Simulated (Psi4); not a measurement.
# C3H3N (E-propargylimine) at HF/pcseg-3 (density fitting, sweep point 4)

Aim: the vertical electron affinity of C3H3N (E-propargylimine) at HF/pcseg-3 (density fitting, sweep point 4), from 2 runs. Input form: a Python script.

The results are computed with Psi4 1.11.

## 1. The structure to begin with

C3H3N has 7 atoms, charge 0, and is taken as a singlet. As SMILES, `[H]/N=C/C#C`. The shape is that of a PBE0-D4/def2-TZVP optimisation.

Bond lengths: N2–C3 1.269 Å, C3–C4 1.429 Å, C4–C5 1.201 Å, H1–N2 1.019 Å, C3–H6 1.096 Å, C5–H7 1.065 Å. Angles: N2–C3–C4 121.8°, C3–C4–C5 176.6°, N2–C3–H6 123.7°, C4–C3–H6 114.5°, H1–N2–C3 110.0°, C4–C5–H7 178.7°.

## 2. A single-point energy at HF/pcseg-3 (density fitting, sweep point 4)

run.py reads:

```python
import psi4

psi4.set_memory('1600 MB')
psi4.set_num_threads(1)
psi4.core.set_output_file('output.dat', False)

mol = psi4.geometry("""
0 1
H      0.841710    -2.014980     1.203370
N      0.102900    -1.529480     0.695820
C      0.496610    -0.371020     0.360310
C     -0.343680     0.528040    -0.365300
C     -0.996310     1.332180    -0.974190
H      1.491240     0.025700     0.594490
H     -1.592480     2.029580    -1.514510
units angstrom
symmetry c1
""")

psi4.set_options({
    'basis': 'pcseg-3',
    'reference': 'rhf',
    'puream': True,
    'scf_type': 'df',
})

e, wfn = psi4.energy('scf', return_wfn=True)
print(f'scf energy: {e:.10f} Eh')
```

The run is started by

```
$ python run.py
```

output.dat:

```text
[...]
  Running in c1 symmetry.
[...]
  Nuclear repulsion =   90.453680095321630
[...]
  Multiplicity = 1
[...]
  Nalpha       = 14
  Nbeta        = 14
[...]
    Number of basis functions: 339
[...]
   @DF-RHF iter   1:  -169.66970584561633   -1.06826e+00   1.35493e-03 DIIS/ADIIS
[...]
   @DF-RHF iter   9:  -169.77678458451749   -2.31797e-07   3.88470e-07 DIIS
[...]
    Orbital Energies [Eh]
    ---------------------
    Doubly Occupied:
       1A    -15.575515     2A    -11.315274     3A    -11.251156
       4A    -11.246776     5A     -1.234236     6A     -1.050767
       7A     -0.897010     8A     -0.733248     9A     -0.711387
      10A     -0.650940    11A     -0.506140    12A     -0.453937
      13A     -0.414022    14A     -0.390241
[...]
  @DF-RHF Final Energy:  -169.77678458451749
   => Energetics <=
    Nuclear Repulsion Energy =             90.4536800953216300
    One-Electron Energy =                -407.5994845106108642
    Two-Electron Energy =                 147.3690198307717765
    Total Energy =                       -169.7767845845174861
[...]
 Multipole Moments:
 ------------------------------------------------------------------------------------
     Multipole            Electronic (a.u.)      Nuclear  (a.u.)        Total (a.u.)
 ------------------------------------------------------------------------------------
 L = 1.  Multiply by 2.5417464519 to convert [e a0] to [Debye]
 Dipole X            :         -0.4673431            1.1142031            0.6468601
 Dipole Y            :          0.3026217            0.2280022            0.5306239
 Dipole Z            :         -0.3190970            0.3547933            0.0356962
 Magnitude           :                                                    0.8374150
[...]
```

The script printed:

```text
scf energy: -169.7767845845 Eh
```

It took 6.9 s on 1 thread of Intel Xeon at 2.70GHz, shared host; peak memory 0.61 GiB.

## 3. The doublet anion, same level

job.py reads:

```python
import psi4

psi4.set_memory('1600 MB')
psi4.set_num_threads(1)
psi4.set_output_file('run.log', False)

molecule = psi4.geometry("""
-1 2
H      0.841710    -2.014980     1.203370
N      0.102900    -1.529480     0.695820
C      0.496610    -0.371020     0.360310
C     -0.343680     0.528040    -0.365300
C     -0.996310     1.332180    -0.974190
H      1.491240     0.025700     0.594490
H     -1.592480     2.029580    -1.514510
symmetry c1
""")

psi4.set_options({
    'basis': 'pcseg-3',
    'reference': 'uhf',
    'puream': True,
    'scf_type': 'df',
    'maxiter': 100,
})

E, wfn = psi4.energy('scf', molecule=molecule, return_wfn=True)
print('E =', round(E, 9))
```

The run is started by

```
$ python job.py
```

run.log:

```text
[...]
  Running in c1 symmetry.
[...]
  Nuclear repulsion =   90.453680095321630
[...]
  Multiplicity = 2
[...]
  Nalpha       = 15
  Nbeta        = 14
[...]
    Number of basis functions: 339
[...]
   @DF-UHF iter   1:  -169.50504872983163   -9.03601e-01   1.87807e-03 DIIS/ADIIS
[...]
   @DF-UHF iter  14:  -169.73121089119476   -9.46304e-07   6.99823e-07 DIIS
[...]
   @S^2 Observed:                8.119931933E-01
[...]
    Orbital Energies [Eh]
    ---------------------
    Alpha Occupied:
       1A    -15.303298     2A    -11.035715     3A    -11.028776
       4A    -11.012457     5A     -0.990212     6A     -0.828405
       7A     -0.671598     8A     -0.515918     9A     -0.459564
      10A     -0.403390    11A     -0.320547    12A     -0.215527
      13A     -0.211452    14A     -0.193526    15A      0.003548
    Alpha Virtual:
      16A      0.197467    17A      0.207622    18A      0.228526
      19A      0.263414    20A      0.264106    21A      0.278704
      22A      0.303020    23A      0.311586    24A      0.332801
      25A      0.347464    26A      0.353822    27A      0.404193
[...]
  @DF-UHF Final Energy:  -169.73121089119476
   => Energetics <=
    Nuclear Repulsion Energy =             90.4536800953216300
    One-Electron Energy =                -414.3145987507978703
    Two-Electron Energy =                 154.1297077642814486
    Total Energy =                       -169.7312108911947632
  UHF NO Occupations:
  HONO-2 :   13  A 1.9955450
  HONO-1 :   14  A 1.9800740
[...]
 Multipole Moments:
 ------------------------------------------------------------------------------------
     Multipole            Electronic (a.u.)      Nuclear  (a.u.)        Total (a.u.)
 ------------------------------------------------------------------------------------
 L = 1.  Multiply by 2.5417464519 to convert [e a0] to [Debye]
 Dipole X            :         -0.6402095            1.1142031            0.4739936
 Dipole Y            :          0.3344530            0.2280022            0.5624553
 Dipole Z            :         -0.4029069            0.3547933           -0.0481136
 Magnitude           :                                                    0.7371165
[...]
```

On the terminal:

```text
E = -169.731210891
```

Wall time 11 s (1 thread of Intel Xeon at 2.70GHz, shared host); peak memory 0.61 GiB.

## 4. Results

Level: HF/pcseg-3 (density fitting, sweep point 4).

| quantity | value |
| --- | --- |
| singlet C3H3N: total energy | -169.77678 Eh |
| singlet C3H3N: dipole moment | 2.13 D |
| singlet C3H3N: HOMO energy | -10.62 eV |
| singlet C3H3N: LUMO energy | 1.71 eV |
| singlet C3H3N: HOMO–LUMO gap | 12.33 eV |
| doublet anion: total energy | -169.73121 Eh |
| doublet anion: HOMO energy (highest over α and β) | 0.10 eV |
| doublet anion: LUMO energy (lowest over α and β) | 5.37 eV |
| doublet anion: ⟨S²⟩ | 0.812 |
| vertical electron affinity (to the doublet anion) | -1.240 eV |

The anion lies 1.24 eV (120 kJ/mol) above the neutral: the electron isn't bound at this level, and such a value depends on the basis. Without diffuse functions anions come out too high. Hartree–Fock misses the correlation that binds many anions. The HOMO (doublet anion) lies at positive energy, 0.10 eV: the electron is unbound at this level or held by a compact basis; values depend on the basis.
